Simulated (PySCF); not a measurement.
Isomers of C5H9N.

All values: wB97X-D/def2-SVPD (PySCF) at GFN2-xTB geometries, gas phase, one conformer each. Core orbitals are frozen in the response; Δα² is half the sum of the squared differences of the principal polarisabilities.

Question: Rank by HOMO energy, highest first.
A. `[CH2:1]=[N:2][C:3](=[CH2:4])[CH2:5][CH3:6]` with C1–N2–C3–C4 51°, N2–C3–C5–C6 -66°
B. `C[C@H]1C=NCC1`
C. `[CH2:1]=[CH:2][N:3]1[CH2:4][CH2:5][CH2:6]1` with C1–C2–N3–C4 24°, C2–N3–C4–C5 149°, N3–C4–C5–C6 -8°, C4–C5–C6–N3 8°, C2–N3–C6–C5 -149°
D. `[C-]#[N+]C(C)(C)C`
E. `[CH3:1]/[CH:2]=[CH:3]/[N:4]=[CH:5]/[CH3:6]` with C2–C3–N4–C5 180°

Answer: C (-7.41 eV), E (-8.38 eV), A (-8.51 eV), B (-9.17 eV), D (-10.48 eV).

Question: Rank by HOMO–LUMO gap, lowest first.
A. `N1CC[C@H](C=1)C`
B. `[CH2:1]=[CH:2][N:3]1[CH2:4][CH2:5][CH2:6]1` with C1–C2–N3–C4 24°, C2–N3–C4–C5 149°, N3–C4–C5–C6 -8°, C4–C5–C6–N3 8°, C2–N3–C6–C5 -149°
C. `[CH2:1]=[N:2][C:3](=[CH2:4])[CH2:5][CH3:6]` with C1–N2–C3–C4 51°, N2–C3–C5–C6 -66°
D. `[C-]#[N+]C(C)(C)C`

Answer: C (9.41 eV), B (9.80 eV), A (11.06 eV), D (12.58 eV).

All values together:

```
           SMILES  μ (D)  HOMO (eV)  LUMO (eV)  α (Å³)  Δα (Å³)
       C=NC(=C)CC   1.09      -8.51       0.90   10.45     3.80
[C-]#[N+]C(C)(C)C   4.04     -10.48       2.09    9.62     1.89
    C[C@H]1C=NCC1   2.29      -9.17       1.89    9.34     2.88
      C/C=C/N=C/C   1.30      -8.38       1.08   11.62     9.88
        C=CN1CCC1   1.83      -7.41       2.39   10.21     4.67
```

Conformers: `[CH2:1]=[N:2][C:3](=[CH2:4])[CH2:5][CH3:6]` with C1–N2–C3–C4 51°, N2–C3–C5–C6 -66°; `[CH3:1]/[CH:2]=[CH:3]/[N:4]=[CH:5]/[CH3:6]` with C2–C3–N4–C5 180°; `[CH2:1]=[CH:2][N:3]1[CH2:4][CH2:5][CH2:6]1` with C1–C2–N3–C4 24°, C2–N3–C4–C5 149°, N3–C4–C5–C6 -8°, C4–C5–C6–N3 8°, C2–N3–C6–C5 -149°.

Timing: 5 timed runs behind this (TDDFT wB97X-D/def2-SVPD; inputs of 15 atoms) needed 27 to 35 s of wall time each (median 30 s), on one thread of Arm Neoverse V1 (where recorded). Some hosts were shared, so the times are rough.
